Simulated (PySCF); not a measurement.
# C3H4F2: spin-spin couplings at several levels of theory, part 2 of 3

PySCF 2.14.0. Atoms count from 0. Earlier steps stand in the parts before.

## 6. Indirect couplings: PBE0/pcJ-1

The job: settings as JSON, then the geometry in Å.

```
{"job": {"kind": "j", "xc": "PBE0", "basis": "pcJ-1"}, "charge": 0, "multiplicity": 1}
C      1.372119     0.294894    -0.019558
C      0.116401     0.399753     0.406450
C     -1.009646    -0.424242    -0.129415
F     -2.032511     0.381601    -0.503481
F     -0.625885    -1.141619    -1.207388
H      1.640317    -0.412421    -0.808590
H      2.167398     0.913185     0.403259
H     -0.166763     1.102565     1.196997
H     -1.403304    -1.131908     0.624913
```

Level: PBE0/pcJ-1 indirect spin-spin coupling, non-relativistic, gas phase.

What it wrote:

```text
coarse grid: 7912 points
cycle   1  E = -315.9381867728  dE =  5.428e-01  |g| = 6.719e-01  |ddm| = 2.360e+00
cycle   2  E = -315.8742753581  dE =  6.391e-02  |g| = 9.533e-01  |ddm| = 8.352e-01
cycle   3  E = -316.0122810132  dE = -1.380e-01  |g| = 7.379e-02  |ddm| = 5.036e-01
cycle   4  E = -316.0130086528  dE = -7.276e-04  |g| = 4.701e-02  |ddm| = 7.980e-02
cycle   5  E = -316.0135183162  dE = -5.097e-04  |g| = 1.109e-02  |ddm| = 3.560e-02
cycle   6  E = -316.0135454832  dE = -2.717e-05  |g| = 2.494e-03  |ddm| = 8.816e-03
cycle   7  E = -316.0135468816  dE = -1.398e-06  |g| = 3.657e-04  |ddm| = 1.888e-03
final grid: 78320 points
cycle   8  E = -316.0553318459  dE = -1.161e-04  |g| = 6.410e-03  |ddm| = 1.563e-02
cycle   9  E = -316.0553280416  dE =  3.804e-06  |g| = 8.256e-03  |ddm| = 9.072e-03
cycle  10  E = -316.0553403923  dE = -1.235e-05  |g| = 8.698e-04  |ddm| = 4.755e-03
cycle  11  E = -316.0553404962  dE = -1.038e-07  |g| = 3.753e-04  |ddm| = 7.467e-04
cycle  12  E = -316.0553405207  dE = -2.453e-08  |g| = 1.369e-04  |ddm| = 2.859e-04
cycle  13  E = -316.0553405253  dE = -4.606e-09  |g| = 1.932e-05  |ddm| = 1.057e-04
cycle  14  E = -316.0553405254  dE = -7.282e-11  |g| = 6.200e-06  |ddm| = 1.420e-05
converged SCF energy = -316.0553405254

Indirect spin-spin couplings (Hz)
  i      j    bonds     total        FC       PSO       DSO        SD
  0 C    1 C    1     79.755    84.723    -9.899     0.164     4.767
  0 C    2 C    2     -1.008    -0.942    -0.022    -0.003    -0.041
  0 C    3 F    3      9.507    11.267     0.077    -0.330    -1.508
  0 C    4 F    3     11.998    12.917    -0.660     0.019    -0.278
  0 C    5 H    1    161.499   160.446     0.054     0.632     0.368
  0 C    6 H    1    162.569   161.487     0.187     0.545     0.351
  0 C    7 H    2     -2.865    -1.143    -1.207    -0.524     0.010
  0 C    8 H    3      3.909     3.976     0.292    -0.367     0.009
  1 C    2 C    1     58.117    58.482    -1.635     0.319     0.951
  1 C    3 F    2     21.346    25.073    -4.589    -0.007     0.870
  1 C    4 F    2     19.214    20.739    -2.487    -0.052     1.014
  1 C    5 H    2     -4.720    -2.761    -1.500    -0.418    -0.041
  1 C    6 H    2     -1.855    -0.072    -1.315    -0.469     0.001
  1 C    7 H    1    160.064   158.766     0.131     0.889     0.278
  1 C    8 H    2      2.512     2.579    -0.042    -0.066     0.040
  2 C    3 F    1   -292.049  -296.754   -10.054     0.986    13.772
  2 C    4 F    1   -297.657  -298.445   -13.222     1.009    13.001
  2 C    5 H    3      7.193     7.247    -0.072     0.051    -0.033
  2 C    6 H    3     12.196    12.173     0.376    -0.389     0.036
  2 C    7 H    2      7.599     7.648    -0.098     0.014     0.034
  2 C    8 H    1    177.150   176.476    -1.005     1.449     0.228
  3 F    4 F    2    268.355    44.119   135.873    -0.750    89.113
  3 F    5 H    4     -7.338    -6.388     1.128    -1.217    -0.861
  3 F    6 H    4     -4.730    -4.881     1.246    -1.327     0.231
  3 F    7 H    3      5.429     4.331     1.239    -0.166     0.025
  3 F    8 H    2     58.712    61.837     1.748    -1.050    -3.824
  4 F    5 H    4      0.565     0.591    -1.364     1.310     0.028
  4 F    6 H    4      1.669     1.933     1.478    -1.430    -0.312
  4 F    7 H    3     19.295    21.084     0.595    -2.198    -0.186
  4 F    8 H    2     61.848    64.922     1.628    -1.021    -3.681
  5 H    6 H    2     -0.055    -0.463     3.579    -3.379     0.208
  5 H    7 H    3     18.803    19.003     2.615    -3.145     0.330
  5 H    8 H    4     -2.618    -2.432     1.059    -1.214    -0.032
  6 H    7 H    3     12.112    12.581     0.224    -0.651    -0.042
  6 H    8 H    4     -2.309    -2.246     1.517    -1.629     0.049
  7 H    8 H    3      1.756     1.673     0.629    -0.624     0.078
```

Wall time 22 s (1 thread of Arm Neoverse V2, shared host); peak memory 0.73 GiB.

In short: J(C2,F3) -294.9 Hz, J(F3,F4) 268.4 Hz, J(C2,H8) 177.2 Hz (means over like pairs).

## 7. J couplings: B97-2/pcJ-1

The job, as its differences from that of step 6:

```diff
@@ -1,2 +1,2 @@
-{"job": {"kind": "j", "xc": "PBE0", "basis": "pcJ-1"}, "charge": 0, "multiplicity": 1}
+{"job": {"kind": "j", "xc": "B97-2", "basis": "pcJ-1"}, "charge": 0, "multiplicity": 1}
 C      1.372119     0.294894    -0.019558
```

Method: B97-2/pcJ-1 indirect spin-spin coupling, non-relativistic, gas phase.

What it wrote:

```text
coarse grid: 7912 points
cycle   1  E = -316.1711897755  dE =  5.325e-01  |g| = 7.139e-01  |ddm| = 2.367e+00
cycle   2  E = -316.0884952782  dE =  8.269e-02  |g| = 1.045e+00  |ddm| = 9.111e-01
cycle   3  E = -316.2527990223  dE = -1.643e-01  |g| = 7.973e-02  |ddm| = 5.610e-01
cycle   4  E = -316.2537204914  dE = -9.215e-04  |g| = 4.994e-02  |ddm| = 8.851e-02
cycle   5  E = -316.2543012054  dE = -5.807e-04  |g| = 1.268e-02  |ddm| = 3.872e-02
cycle   6  E = -316.2543381194  dE = -3.691e-05  |g| = 2.355e-03  |ddm| = 9.887e-03
cycle   7  E = -316.2543393582  dE = -1.239e-06  |g| = 4.480e-04  |ddm| = 1.876e-03
final grid: 78320 points
cycle   8  E = -316.2867719888  dE = -1.308e-04  |g| = 1.079e-02  |ddm| = 1.777e-02
cycle   9  E = -316.2867601144  dE =  1.187e-05  |g| = 1.383e-02  |ddm| = 1.175e-02
cycle  10  E = -316.2867848587  dE = -2.474e-05  |g| = 1.058e-03  |ddm| = 7.476e-03
cycle  11  E = -316.2867850030  dE = -1.444e-07  |g| = 5.679e-04  |ddm| = 9.885e-04
cycle  12  E = -316.2867850774  dE = -7.440e-08  |g| = 1.575e-04  |ddm| = 4.748e-04
cycle  13  E = -316.2867850835  dE = -6.019e-09  |g| = 1.439e-05  |ddm| = 1.067e-04
cycle  14  E = -316.2867850835  dE = -3.757e-11  |g| = 5.699e-06  |ddm| = 1.518e-05
converged SCF energy = -316.2867850835

Indirect spin-spin couplings (Hz)
  i      j    bonds     total        FC       PSO       DSO        SD
  0 C    1 C    1     78.046    83.792    -9.659     0.164     3.749
  0 C    2 C    2     -0.536    -0.490    -0.018    -0.003    -0.026
  0 C    3 F    3     10.309    11.855     0.114    -0.330    -1.330
  0 C    4 F    3     12.736    13.571    -0.613     0.019    -0.241
  0 C    5 H    1    155.646   154.476     0.071     0.630     0.469
  0 C    6 H    1    156.428   155.217     0.208     0.544     0.459
  0 C    7 H    2     -1.897    -0.136    -1.183    -0.525    -0.054
  0 C    8 H    3      4.069     4.131     0.294    -0.368     0.011
  1 C    2 C    1     57.166    57.617    -1.620     0.319     0.849
  1 C    3 F    2     19.065    22.701    -4.461    -0.007     0.832
  1 C    4 F    2     16.729    18.273    -2.426    -0.052     0.933
  1 C    5 H    2     -3.586    -1.597    -1.471    -0.418    -0.100
  1 C    6 H    2     -0.939     0.887    -1.290    -0.469    -0.067
  1 C    7 H    1    153.236   151.807     0.145     0.888     0.396
  1 C    8 H    2      2.795     2.876    -0.040    -0.067     0.025
  2 C    3 F    1   -287.707  -290.878   -10.710     0.986    12.895
  2 C    4 F    1   -292.334  -291.820   -13.721     1.008    12.199
  2 C    5 H    3      6.547     6.603    -0.073     0.051    -0.034
  2 C    6 H    3     11.440    11.408     0.377    -0.389     0.044
  2 C    7 H    2      7.797     7.861    -0.098     0.014     0.020
  2 C    8 H    1    169.456   168.703    -1.017     1.448     0.322
  3 F    4 F    2    239.027    22.332   131.594    -0.751    85.852
  3 F    5 H    4     -6.169    -5.318     1.137    -1.217    -0.770
  3 F    6 H    4     -3.850    -4.005     1.241    -1.328     0.241
  3 F    7 H    3      4.468     3.465     1.206    -0.167    -0.036
  3 F    8 H    2     53.538    56.366     1.690    -1.052    -3.466
  4 F    5 H    4      1.681     1.756    -1.374     1.310    -0.011
  4 F    6 H    4      2.184     2.406     1.472    -1.430    -0.263
  4 F    7 H    3     18.198    19.884     0.625    -2.199    -0.112
  4 F    8 H    2     56.476    59.274     1.581    -1.023    -3.356
  5 H    6 H    2      0.857     0.466     3.588    -3.385     0.187
  5 H    7 H    3     16.808    17.027     2.622    -3.148     0.307
  5 H    8 H    4     -2.121    -1.932     1.060    -1.214    -0.035
  6 H    7 H    3     10.721    11.195     0.227    -0.652    -0.048
  6 H    8 H    4     -1.837    -1.769     1.520    -1.630     0.043
  7 H    8 H    3      1.379     1.310     0.629    -0.626     0.065
```

Wall time 21 s (1 thread of Arm Neoverse V2, shared host); peak memory 0.73 GiB.

Key values: J(C2,F3) -290.0 Hz, J(F3,F4) 239.0 Hz, J(C2,H8) 169.5 Hz (means over like pairs).

## 8. Spin-spin couplings: CAM-B3LYP/pcJ-1

The job, as its differences from that of step 7:

```diff
@@ -1,2 +1,2 @@
-{"job": {"kind": "j", "xc": "B97-2", "basis": "pcJ-1"}, "charge": 0, "multiplicity": 1}
+{"job": {"kind": "j", "xc": "CAM-B3LYP", "basis": "pcJ-1"}, "charge": 0, "multiplicity": 1}
 C      1.372119     0.294894    -0.019558
```

Level: CAM-B3LYP/pcJ-1 indirect spin-spin coupling, non-relativistic, gas phase.

What it wrote:

```text
coarse grid: 7912 points
cycle   1  E = -316.1412336357  dE =  6.116e-01  |g| = 7.393e-01  |ddm| = 2.344e+00
cycle   2  E = -316.1093111009  dE =  3.192e-02  |g| = 9.322e-01  |ddm| = 8.084e-01
cycle   3  E = -316.2329052918  dE = -1.236e-01  |g| = 5.332e-02  |ddm| = 4.403e-01
cycle   4  E = -316.2333035668  dE = -3.983e-04  |g| = 2.866e-02  |ddm| = 4.668e-02
cycle   5  E = -316.2334739774  dE = -1.704e-04  |g| = 6.602e-03  |ddm| = 2.157e-02
cycle   6  E = -316.2334826307  dE = -8.653e-06  |g| = 2.565e-03  |ddm| = 5.572e-03
final grid: 78320 points
cycle   7  E = -316.2796181454  dE = -1.212e-04  |g| = 4.723e-03  |ddm| = 9.539e-03
cycle   8  E = -316.2796162066  dE =  1.939e-06  |g| = 5.641e-03  |ddm| = 5.621e-03
cycle   9  E = -316.2796217918  dE = -5.585e-06  |g| = 4.066e-04  |ddm| = 3.087e-03
cycle  10  E = -316.2796218158  dE = -2.399e-08  |g| = 1.712e-04  |ddm| = 3.366e-04
cycle  11  E = -316.2796218221  dE = -6.342e-09  |g| = 3.106e-05  |ddm| = 1.148e-04
cycle  12  E = -316.2796218223  dE = -1.429e-10  |g| = 1.515e-05  |ddm| = 2.576e-05
converged SCF energy = -316.2796218223

Indirect spin-spin couplings (Hz)
  i      j    bonds     total        FC       PSO       DSO        SD
  0 C    1 C    1     81.070    86.520   -10.459     0.162     4.848
  0 C    2 C    2     -0.260    -0.189    -0.019    -0.003    -0.049
  0 C    3 F    3      8.921    10.571     0.158    -0.330    -1.479
  0 C    4 F    3     13.405    14.351    -0.701     0.019    -0.263
  0 C    5 H    1    167.975   166.969     0.047     0.622     0.337
  0 C    6 H    1    168.950   167.912     0.183     0.536     0.319
  0 C    7 H    2     -1.573     0.200    -1.237    -0.527    -0.009
  0 C    8 H    3      3.674     3.744     0.289    -0.368     0.009
  1 C    2 C    1     59.883    60.122    -1.602     0.318     1.045
  1 C    3 F    2     22.824    26.215    -4.326    -0.007     0.942
  1 C    4 F    2     19.652    21.072    -2.423    -0.052     1.055
  1 C    5 H    2     -3.663    -1.639    -1.542    -0.420    -0.062
  1 C    6 H    2     -0.530     1.310    -1.349    -0.470    -0.021
  1 C    7 H    1    166.577   165.303     0.142     0.881     0.250
  1 C    8 H    2      2.842     2.917    -0.042    -0.067     0.034
  2 C    3 F    1   -283.756  -290.167    -9.109     0.985    14.535
  2 C    4 F    1   -289.043  -291.449   -12.312     1.007    13.711
  2 C    5 H    3      7.199     7.252    -0.070     0.051    -0.035
  2 C    6 H    3     11.991    11.961     0.379    -0.390     0.041
  2 C    7 H    2      8.616     8.658    -0.086     0.012     0.031
  2 C    8 H    1    184.006   183.375    -0.980     1.436     0.175
  3 F    4 F    2    264.352    45.566   132.581    -0.749    86.955
  3 F    5 H    4     -6.958    -6.040     1.132    -1.216    -0.833
  3 F    6 H    4     -4.532    -4.703     1.273    -1.327     0.225
  3 F    7 H    3      5.842     4.659     1.292    -0.166     0.057
  3 F    8 H    2     59.987    63.054     1.681    -1.053    -3.694
  4 F    5 H    4      1.308     1.383    -1.375     1.309    -0.010
  4 F    6 H    4      2.129     2.365     1.474    -1.430    -0.279
  4 F    7 H    3     19.196    20.946     0.622    -2.199    -0.174
  4 F    8 H    2     64.043    67.060     1.567    -1.024    -3.560
  5 H    6 H    2      1.178     0.804     3.573    -3.388     0.189
  5 H    7 H    3     18.944    19.143     2.618    -3.149     0.333
  5 H    8 H    4     -2.538    -2.351     1.058    -1.214    -0.031
  6 H    7 H    3     12.590    13.061     0.227    -0.651    -0.047
  6 H    8 H    4     -2.235    -2.171     1.517    -1.630     0.049
  7 H    8 H    3      1.826     1.745     0.631    -0.625     0.075
```

It took 28 s on 1 thread of Arm Neoverse V2, shared host; peak memory 0.76 GiB.

This run: J(C2,F3) -286.4 Hz, J(F3,F4) 264.4 Hz, J(C2,H8) 184.0 Hz (means over like pairs).

## 9. J couplings: BHandHLYP/pcJ-1

The job, as its differences from that of step 8:

```diff
@@ -1,2 +1,2 @@
-{"job": {"kind": "j", "xc": "CAM-B3LYP", "basis": "pcJ-1"}, "charge": 0, "multiplicity": 1}
+{"job": {"kind": "j", "xc": "BHandHLYP", "basis": "pcJ-1"}, "charge": 0, "multiplicity": 1}
 C      1.372119     0.294894    -0.019558
```

Level: BHandHLYP/pcJ-1 indirect spin-spin coupling, non-relativistic, gas phase.

What it wrote:

```text
coarse grid: 7912 points
cycle   1  E = -316.1196538434  dE =  6.220e-01  |g| = 7.029e-01  |ddm| = 2.330e+00
cycle   2  E = -316.1174694884  dE =  2.184e-03  |g| = 7.769e-01  |ddm| = 7.184e-01
cycle   3  E = -316.2063914693  dE = -8.892e-02  |g| = 5.031e-02  |ddm| = 3.827e-01
cycle   4  E = -316.2067410204  dE = -3.496e-04  |g| = 3.032e-02  |ddm| = 4.738e-02
cycle   5  E = -316.2069428681  dE = -2.018e-04  |g| = 6.733e-03  |ddm| = 2.337e-02
cycle   6  E = -316.2069526872  dE = -9.819e-06  |g| = 2.009e-03  |ddm| = 5.691e-03
final grid: 78320 points
cycle   7  E = -316.2369491472  dE = -5.362e-05  |g| = 3.059e-03  |ddm| = 7.968e-03
cycle   8  E = -316.2369487653  dE =  3.818e-07  |g| = 3.330e-03  |ddm| = 3.739e-03
cycle   9  E = -316.2369508270  dE = -2.062e-06  |g| = 2.797e-04  |ddm| = 1.951e-03
cycle  10  E = -316.2369508394  dE = -1.240e-08  |g| = 1.328e-04  |ddm| = 2.518e-04
cycle  11  E = -316.2369508434  dE = -3.980e-09  |g| = 2.532e-05  |ddm| = 9.007e-05
cycle  12  E = -316.2369508435  dE = -1.145e-10  |g| = 7.131e-06  |ddm| = 2.012e-05
converged SCF energy = -316.2369508435

Indirect spin-spin couplings (Hz)
  i      j    bonds     total        FC       PSO       DSO        SD
  0 C    1 C    1     96.477   100.348   -10.303     0.160     6.272
  0 C    2 C    2     -2.485    -2.412    -0.025    -0.003    -0.045
  0 C    3 F    3     16.823    18.512     0.161    -0.330    -1.520
  0 C    4 F    3     14.101    15.126    -0.695     0.018    -0.347
  0 C    5 H    1    184.316   183.455     0.008     0.609     0.245
  0 C    6 H    1    185.058   184.168     0.142     0.523     0.226
  0 C    7 H    2     -6.055    -4.314    -1.225    -0.529     0.013
  0 C    8 H    3      6.122     6.205     0.290    -0.369    -0.005
  1 C    2 C    1     71.288    71.492    -1.582     0.317     1.062
  1 C    3 F    2     21.598    24.675    -3.980    -0.007     0.910
  1 C    4 F    2     23.455    24.869    -2.437    -0.052     1.076
  1 C    5 H    2     -8.031    -6.058    -1.523    -0.422    -0.028
  1 C    6 H    2     -4.943    -3.140    -1.336    -0.472     0.006
  1 C    7 H    1    182.446   181.288     0.131     0.870     0.158
  1 C    8 H    2     -0.101    -0.045    -0.037    -0.070     0.050
  2 C    3 F    1   -251.722  -259.743    -7.805     0.985    14.841
  2 C    4 F    1   -258.313  -262.382   -10.914     1.008    13.975
  2 C    5 H    3      8.179     8.228    -0.073     0.051    -0.028
  2 C    6 H    3     13.631    13.609     0.377    -0.390     0.035
  2 C    7 H    2      7.347     7.390    -0.081     0.011     0.028
  2 C    8 H    1    200.531   199.987    -0.949     1.419     0.074
  3 F    4 F    2    318.454   108.837   125.476    -0.748    84.888
  3 F    5 H    4    -10.284    -9.198     1.123    -1.217    -0.993
  3 F    6 H    4     -7.136    -7.320     1.275    -1.328     0.237
  3 F    7 H    3      8.416     7.088     1.304    -0.171     0.194
  3 F    8 H    2     64.917    68.050     1.842    -1.063    -3.913
  4 F    5 H    4      0.599     0.646    -1.411     1.307     0.057
  4 F    6 H    4      1.606     1.907     1.458    -1.433    -0.327
  4 F    7 H    3     22.845    24.628     0.689    -2.200    -0.271
  4 F    8 H    2     68.786    71.807     1.765    -1.033    -3.754
  5 H    6 H    2     -1.334    -1.747     3.589    -3.407     0.232
  5 H    7 H    3     21.646    21.721     2.621    -3.155     0.459
  5 H    8 H    4     -3.575    -3.380     1.059    -1.218    -0.036
  6 H    7 H    3     14.324    14.818     0.235    -0.659    -0.070
  6 H    8 H    4     -3.234    -3.185     1.518    -1.633     0.066
  7 H    8 H    3      2.743     2.654     0.638    -0.634     0.085
```

It took 24 s on 1 thread of Arm Neoverse V2, shared host; peak memory 0.73 GiB.

In short: J(F3,F4) 318.5 Hz, J(C2,F3) -255.0 Hz, J(C2,H8) 200.5 Hz (means over like pairs).

(Part 2 of 3 ends here.)
